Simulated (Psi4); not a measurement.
# AlSiH5 (SMILES [H][Al]([H])[SiH3]) at r2SCAN/def2-SVPD

Aim: the vertical ionisation energy of AlSiH5 at r2SCAN/def2-SVPD, from 2 runs. 

The results are computed with Psi4 1.11.

2 further runs of the same task are left out: 2 set aside as unsound or not needed.

## (1) The system as given

The species is AlSiH5 (7 atoms), meant as a singlet with charge 0. SMILES: `[H][Al]([H])[SiH3]`. Geometry: a GFN2-xTB relaxation, a rough one for these elements and not checked as a minimum.

Bond lengths: Al1–Si4 2.421 Å, Al1–H2 1.567 Å, Al1–H3 1.566 Å, Si4–H5 1.482 Å, Si4–H6 1.482 Å, Si4–H7 1.482 Å. Angles: Al1–Si4–H5 114.1°, Al1–Si4–H6 113.8°, Al1–Si4–H7 116.0°, H2–Al1–Si4 125.8°, H3–Al1–Si4 126.2°, H5–Si4–H6 104.0°, H5–Si4–H7 103.8°, H6–Si4–H7 103.8°, H2–Al1–H3 107.9°.

## (2) Energy and gradient at r2SCAN/def2-SVPD

Input file job.json:

```json
{
 "schema_name": "qcschema_input",
 "schema_version": 1,
 "molecule": {
  "schema_name": "qcschema_molecule",
  "schema_version": 2,
  "symbols": ["Al", "H", "H", "Si", "H", "H", "H"],
  "geometry": [1.30020716, 2.27088388, 0.00729434, 4.24320994, 2.57947616, 0.10671283, 0.10087358, 4.97600793, -0.03133166, -0.9777254, -1.69657722, -0.03165291, -3.49869564, -1.58058583, 1.18225046, 0.33563426, -3.76563835, 1.32494368, -1.5035039, -2.78354768, -2.55821674],
  "molecular_charge": 0,
  "molecular_multiplicity": 1,
  "fix_symmetry": "c1",
  "fix_com": true,
  "fix_orientation": true
 },
 "driver": "gradient",
 "model": {
  "method": "r2scan",
  "basis": "def2-SVPD"
 },
 "keywords": {
  "reference": "rks",
  "puream": true,
  "e_convergence": 1e-09,
  "d_convergence": 1e-08,
  "scf_type": "pk",
  "dft_radial_points": 99,
  "dft_spherical_points": 590,
  "scf_properties": ["MULLIKEN_CHARGES", "WIBERG_LOWDIN_INDICES", "MAYER_INDICES"]
 }
}
```

Started as:

```sh
$ psi4 --qcschema job.json -n 1 --memory 1600MB
```

stdout:

```text
[...]
  Running in c1 symmetry.
[...]
  Nuclear repulsion =   75.536553848779292
[...]
  Multiplicity = 1
[...]
  Nalpha       = 16
  Nbeta        = 16
[...]
    Number of basis functions: 88
[...]
   @RKS iter   1:  -534.60301620347309   -4.12252e-01   2.91628e-03 ADIIS/DIIS
[...]
   @RKS iter  10:  -534.66080398439260   -4.20641e-12   7.27308e-09 DIIS
[...]
    Orbital Energies [Eh]
    ---------------------
    Doubly Occupied:
       1A    -65.807787     2A    -55.763824     3A     -5.200124
       4A     -4.078632     5A     -3.544811     6A     -3.544710
       7A     -3.544057     8A     -2.625405     9A     -2.614902
      10A     -2.614868    11A     -0.506370    12A     -0.381998
      13A     -0.321935    14A     -0.320648    15A     -0.272667
      16A     -0.264310
[...]
  @RKS Final Energy:  -534.66080398439260
   => Energetics <=
    Nuclear Repulsion Energy =             75.5365538487792918
    One-Electron Energy =                -891.2042434511201918
    Two-Electron Energy =                 322.3330314595144728
    DFT Exchange-Correlation Energy =     -41.3261458415660883
    Empirical Dispersion Energy =           0.0000000000000000
    VV10 Nonlocal Energy =                  0.0000000000000000
    Total Energy =                       -534.6608039843926008
[...]
 Multipole Moments:
 ------------------------------------------------------------------------------------
     Multipole            Electronic (a.u.)      Nuclear  (a.u.)        Total (a.u.)
 ------------------------------------------------------------------------------------
 L = 1.  Multiply by 2.5417464519 to convert [e a0] to [Debye]
 Dipole X            :         -2.9135146            2.8920557           -0.0214589
 Dipole Y            :         -5.2253150            5.1951216           -0.0301934
 Dipole Z            :          0.3046326           -0.3239558           -0.0193232
 Magnitude           :                                                    0.0417793
[...]
  Mulliken Charges: (a.u.)
   Center  Symbol    Alpha    Beta     Spin     Total
       1    AL     6.19848  6.19848  0.00000  0.60304
       2     H     0.56717  0.56717  0.00000 -0.13435
       3     H     0.56710  0.56710  0.00000 -0.13420
       4    SI     7.44740  7.44740  0.00000 -0.89479
       5     H     0.40568  0.40568  0.00000  0.18863
       6     H     0.40548  0.40548  0.00000  0.18904
       7     H     0.40868  0.40868  0.00000  0.18264
   Total alpha = 16.00000, Total beta = 16.00000, Total charge = -0.00000
  Mayer Bond Indices:
[...]
  -Total Gradient:
     Atom            X                  Y                   Z
    ------   -----------------  -----------------  -----------------
       1       -0.003961169835    -0.006451390737     0.000566325718
       2       -0.008229011394     0.006276821834    -0.000178800712
       3        0.009673099328    -0.004158395355     0.000407246141
       4        0.004181535113     0.007329554453    -0.002187141059
       5        0.005273835505    -0.003997795677    -0.003172241025
       6       -0.005831546091     0.002374851705    -0.003519379271
       7       -0.001072266690    -0.001314958268     0.008097665657
[...]
```

The result, in JSON:

```text
{
 "driver": "gradient",
 "model": {
  "method": "r2scan",
  "basis": "def2-SVPD"
 },
 "success": true,
 "return_result": [-0.003961169834754755, -0.006451390737053794, 0.0005663257184031331, -0.00822901139391366, 0.006276821834338701, -0.00017880071161043617, 0.009673099327598602, -0.004158395354636191, 0.000407246141482395, 0.004181535112967934, 0.007329554453303619, -0.002187141059374143, 0.005273835505031493, -0.003997795677008999, -0.003172241025416786, -0.005831546091289455, 0.0023748517050217743, -0.0035193792709832805, -0.0010722666897877917, -0.0013149582684556238, 0.00809766565653311],
 "properties": {
  "calcinfo_nbasis": 88,
  "calcinfo_nmo": 88,
  "calcinfo_nalpha": 16,
  "calcinfo_nbeta": 16,
  "calcinfo_natom": 7,
  "nuclear_repulsion_energy": 75.53655384877929,
  "return_energy": -534.6608039843926,
  "return_gradient": [-0.003961169834754755, -0.006451390737053794, 0.0005663257184031331, -0.00822901139391366, 0.006276821834338701, -0.00017880071161043617, 0.009673099327598602, -0.004158395354636191, 0.000407246141482395, 0.004181535112967934, 0.007329554453303619, -0.002187141059374143, 0.005273835505031493, -0.003997795677008999, -0.003172241025416786, -0.005831546091289455, 0.0023748517050217743, -0.0035193792709832805, -0.0010722666897877917, -0.0013149582684556238, 0.00809766565653311],
  "scf_one_electron_energy": -891.2042434511202,
  "scf_two_electron_energy": 322.3330314595145,
  "scf_xc_energy": -41.32614584156609,
  "scf_dipole_moment": [-0.021458855879160854, -0.030193426503822174, -0.01932316347815577],
  "scf_total_energy": -534.6608039843926,
  "scf_total_gradient": [-0.003961169834754755, -0.006451390737053794, 0.0005663257184031331, -0.00822901139391366, 0.006276821834338701, -0.00017880071161043617, 0.009673099327598602, -0.004158395354636191, 0.000407246141482395, 0.004181535112967934, 0.007329554453303619, -0.002187141059374143, 0.005273835505031493, -0.003997795677008999, -0.003172241025416786, -0.005831546091289455, 0.0023748517050217743, -0.0035193792709832805, -0.0010722666897877917, -0.0013149582684556238, 0.00809766565653311],
  "scf_iterations": 10
 }
}
```

It took 21 s on 1 thread of AMD EPYC 9R45 (Zen 5), shared host; peak memory 0.88 GiB.

## (3) The doublet cation, same level

Input file input.json:

```json
{
  "schema_name": "qcschema_input",
  "schema_version": 1,
  "molecule": {
    "schema_name": "qcschema_molecule",
    "schema_version": 2,
    "symbols": ["Al", "H", "H", "Si", "H", "H", "H"],
    "geometry": [1.30020716, 2.27088388, 0.00729434, 4.24320994, 2.57947616, 0.10671283, 0.10087358, 4.97600793, -0.03133166, -0.9777254, -1.69657722, -0.03165291, -3.49869564, -1.58058583, 1.18225046, 0.33563426, -3.76563835, 1.32494368, -1.5035039, -2.78354768, -2.55821674],
    "molecular_charge": 1,
    "molecular_multiplicity": 2,
    "fix_symmetry": "c1",
    "fix_com": true,
    "fix_orientation": true
  },
  "driver": "gradient",
  "model": {
    "method": "r2scan",
    "basis": "def2-SVPD"
  },
  "keywords": {
    "reference": "uks",
    "puream": true,
    "e_convergence": 1e-09,
    "d_convergence": 1e-08,
    "scf_type": "pk",
    "dft_radial_points": 99,
    "dft_spherical_points": 590,
    "maxiter": 200,
    "scf_properties": ["DIPOLE", "LOWDIN_CHARGES", "QUADRUPOLE"]
  }
}
```

Started as:

```sh
$ psi4 --qcschema input.json -n 1 --memory 1600MB
```

stdout, shortened:

```text
[...]
  Running in c1 symmetry.
[...]
  Nuclear repulsion =   75.536553848779292
[...]
  Multiplicity = 2
[...]
  Nalpha       = 16
  Nbeta        = 15
[...]
    Number of basis functions: 88
[...]
   @UKS iter   1:  -534.25621417009006   -6.54504e-02   2.17867e-03 ADIIS/DIIS
[...]
   @UKS iter  17:  -534.29095906258556   -9.43601e-12   1.99055e-09 DIIS
[...]
   @S^2 Observed:                7.574202430E-01
[...]
    Orbital Energies [Eh]
    ---------------------
    Alpha Occupied:
       1A    -66.062460     2A    -56.023898     3A     -5.454278
       4A     -4.335975     5A     -3.804303     6A     -3.796567
       7A     -3.796461     8A     -2.881110     9A     -2.877165
      10A     -2.869758    11A     -0.752610    12A     -0.619433
      13A     -0.542505    14A     -0.542299    15A     -0.528331
      16A     -0.498794
    Alpha Virtual:
      17A     -0.315135    18A     -0.246605    19A     -0.215656
      20A     -0.177338    21A     -0.151635    22A     -0.127420
      23A     -0.126339    24A     -0.086369    25A     -0.076141
[...]
  @UKS Final Energy:  -534.29095906258556
   => Energetics <=
    Nuclear Repulsion Energy =             75.5365538487792918
    One-Electron Energy =                -883.3254054458786868
    Two-Electron Energy =                 314.5352355881764765
    DFT Exchange-Correlation Energy =     -41.0373430536626316
    Empirical Dispersion Energy =           0.0000000000000000
    VV10 Nonlocal Energy =                  0.0000000000000000
    Total Energy =                       -534.2909590625855571
[...]
 Multipole Moments:
[...]
  -Total Gradient:
     Atom            X                  Y                   Z
    ------   -----------------  -----------------  -----------------
       1       -0.023995029675    -0.042247269914    -0.000627856473
       2       -0.010668663419     0.018601981193    -0.000176226093
       3        0.021261726043     0.000122828215     0.000875683909
       4        0.034913171633     0.061284053772    -0.001435805123
       5        0.002613965268    -0.018193697132    -0.005424234743
       6       -0.016587555691    -0.007207458674    -0.006098474547
       7       -0.007604280623    -0.012471173775     0.012890833143
[...]
```

The result, in JSON:

```text
{
 "driver": "gradient",
 "model": {
  "method": "r2scan",
  "basis": "def2-SVPD"
 },
 "success": true,
 "return_result": [-0.023995029674969394, -0.0422472699137498, -0.0006278564727132166, -0.010668663419207691, 0.018601981192869176, -0.00017622609291596467, 0.02126172604265804, 0.00012282821459960735, 0.0008756839091362144, 0.03491317163293574, 0.06128405377182533, -0.0014358051226285602, 0.00261396526828217, -0.01819369713175553, -0.005424234743172857, -0.01658755569122452, -0.007207458673910122, -0.006098474546690741, -0.007604280622870399, -0.012471173775283506, 0.012890833142968489],
 "properties": {
  "calcinfo_nbasis": 88,
  "calcinfo_nmo": 88,
  "calcinfo_nalpha": 16,
  "calcinfo_nbeta": 15,
  "calcinfo_natom": 7,
  "nuclear_repulsion_energy": 75.53655384877929,
  "return_energy": -534.2909590625856,
  "return_gradient": [-0.023995029674969394, -0.0422472699137498, -0.0006278564727132166, -0.010668663419207691, 0.018601981192869176, -0.00017622609291596467, 0.02126172604265804, 0.00012282821459960735, 0.0008756839091362144, 0.03491317163293574, 0.06128405377182533, -0.0014358051226285602, 0.00261396526828217, -0.01819369713175553, -0.005424234743172857, -0.01658755569122452, -0.007207458673910122, -0.006098474546690741, -0.007604280622870399, -0.012471173775283506, 0.012890833142968489],
  "scf_one_electron_energy": -883.3254054458787,
  "scf_two_electron_energy": 314.5352355881765,
  "scf_xc_energy": -41.03734305366263,
  "scf_dipole_moment": [0.2058837778562035, 0.3567058693985041, -0.021064328410744793],
  "scf_total_energy": -534.2909590625856,
  "scf_total_gradient": [-0.023995029674969394, -0.0422472699137498, -0.0006278564727132166, -0.010668663419207691, 0.018601981192869176, -0.00017622609291596467, 0.02126172604265804, 0.00012282821459960735, 0.0008756839091362144, 0.03491317163293574, 0.06128405377182533, -0.0014358051226285602, 0.00261396526828217, -0.01819369713175553, -0.005424234743172857, -0.01658755569122452, -0.007207458673910122, -0.006098474546690741, -0.007604280622870399, -0.012471173775283506, 0.012890833142968489],
  "scf_iterations": 17
 }
}
```

Run time: 51 s. Hardware: 1 thread of AMD EPYC 9R45 (Zen 5), shared host; peak memory 0.88 GiB.

## (4) Outcome

Level: r2SCAN/def2-SVPD.

| quantity | value |
| --- | --- |
| singlet AlSiH5: total energy | -534.66080 Eh |
| singlet AlSiH5: dipole moment | 0.11 D |
| singlet AlSiH5: HOMO energy | -7.19 eV |
| singlet AlSiH5: LUMO energy | -2.70 eV |
| singlet AlSiH5: HOMO–LUMO gap | 4.49 eV |
| singlet AlSiH5: largest force on an atom | 0.542 eV/Å |
| doublet cation: total energy | -534.29096 Eh |
| doublet cation: HOMO energy (highest over α and β) | -13.09 eV |
| doublet cation: LUMO energy (lowest over α and β) | -12.82 eV |
| doublet cation: ⟨S²⟩ | 0.757 |
| doublet cation: largest force on an atom | 3.628 eV/Å |
| vertical ionisation energy (to the doublet cation) | 10.064 eV |

The vertical ionisation energy comes to 10.06 eV (232 kcal/mol). The largest force (singlet AlSiH5) is 0.54 eV/Å: the shape isn't a stationary point for this species at this level. The negative HOMO energy of the first species, 7.19 eV, lies 2.87 eV below that difference.
